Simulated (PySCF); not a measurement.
## Telling isomers of C4H5F apart by NMR

PySCF 2.14.0 with density-fitted response routines calculation with σ from GIAO-PBE0/pcSseg-1, B3LYP/pcJ-1 coupling constants (spin–dipole term left out of most H,H and C,H couplings) and PBE0-D3(BJ)/def2-SVP structure; non-relativistic Hamiltonian, one conformer, isolated molecule, one averaged value for each set of equivalent atoms.

Scale: TMS for 1H, 13C (reference shieldings calculated alike). Multiplet labels drop J under 1 Hz and among equivalent protons, and merge close values. Unscaled 3J(H,H) run several per cent high. Vicinal couplings that depend on rotamer populations or ring flexing (ring, CH–CH, X–H and H–F types) are those of the one conformer. One-bond C–F couplings are unscaled and too large by tens of Hz. Shifts are as computed. Against solution values, carbons near 30 ppm lie about +2 ppm off and those near 130 ppm about +5 ppm. Of 1211 compounds with measured shifts, 218 miss one by over three times the rms of a fit or turn the order of signals round; such compounds aren't used in these exercises.

(1) Tabulate the signals of `FC=C1CC1`, `F[C@]12C[C@H]1C2`, `C=C=CCF` and their relative energies.

(2) What is the quickest way to tell F[C@]12C[C@H]1C2 from C=C=CCF?

(3) What is the quickest way to tell FC=C1CC1 from F[C@]12C[C@H]1C2?

(4) What is the quickest way to tell FC=C1CC1 from C=C=CCF?

Results:

(1) 
| SMILES | carbon types | δC | δH | E rel. (kcal/mol) |
| --- | --- | --- | --- | --- |
| FC=C1CC1 | 1×C 1×CH 2×CH2 | 149.8, 105.0, 5.3, 4.0 | 7.17 (m, 1H), 1.27 (m, 2H), 1.25 (m, 2H) | 0.6 |
| F[C@]12C[C@H]1C2 | 1×C 1×CH 2×CH2 | 72.9, 34.6, 5.8 | 2.17 (dd, 2H), 2.00 (dt, 1H), 1.11 (s, 2H) | 10.8 |
| C=C=CCF | 1×C 1×CH 2×CH2 | 223.2, 94.1, 82.7, 80.6 | 5.67 (quint of d, 1H), 5.07 (ddt, 2H), 4.91 (ddt, 2H) | 0.0 |

Energies are electronic energies at PBE0/pcSseg-1 on these geometries, without zero-point or thermal terms, each for the one conformer computed, which needn't be the lowest.

(2) Count the carbon signals: 3 against 4. The first has a three-membered-ring carbon (C) at 72.9 ppm, the second a central carbon of an allene (C) at 223.2 ppm. In the proton spectra the most deshielded non-exchanging signals are 2.17 (dd, J = 3.7, 1.2 Hz, 2H) and 5.67 (quint of d, J = 8.6, 7.4 Hz, 1H).

(3) Count the carbon signals: 4 against 3. The first has an alkene CH at 149.8 ppm, the second a three-membered-ring carbon (CH) at 5.8 ppm. Their most deshielded carbons lie at 149.8 and 72.9 ppm. In the proton spectra the most deshielded non-exchanging signals are 7.17 (m, 1H) and 2.17 (dd, J = 3.7, 1.2 Hz, 2H).

(4) Both give the same number of carbon signals, with the same numbers of each carbon type, so the positions decide. The first has a fully substituted alkene carbon (C) at 105.0 ppm, the second a central carbon of an allene (C) at 223.2 ppm. Their most deshielded carbons lie at 149.8 and 223.2 ppm. In the proton spectra the most deshielded non-exchanging signals are 7.17 (m, 1H) and 5.67 (quint of d, J = 8.6, 7.4 Hz, 1H).

Wall times with 10 atoms in the input: PBE0/pcSseg-1 NMR shielding (3 runs), 5.7 to 6.7 s each; B3LYP/pcJ-1 indirect spin-spin coupling (3 runs), 13 to 16 s each. They ran on one thread (processor not recorded). The times give a sense of scale, and aren't a controlled comparison.
